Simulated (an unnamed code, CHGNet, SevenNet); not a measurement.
Chalcopyrite AgGaS2: properties by level of theory

```tsv
level (code)	lattice parameter a (Å)	c axis length (Å)
CHGNet-r²SCAN (CHGNet)	5.803	10.193
SevenNet-0 (SevenNet)	5.774	10.633
SevenNet-l3i5 (SevenNet)	5.788	10.600
LDA (unnamed code)	5.576	10.432
```

The unnamed code's density-functional and Hartree–Fock values are scalar-relativistic unless marked +SOC, with PAW data made under PBE.

Computed values are for the static lattice.

The unnamed code is a first-principles code.
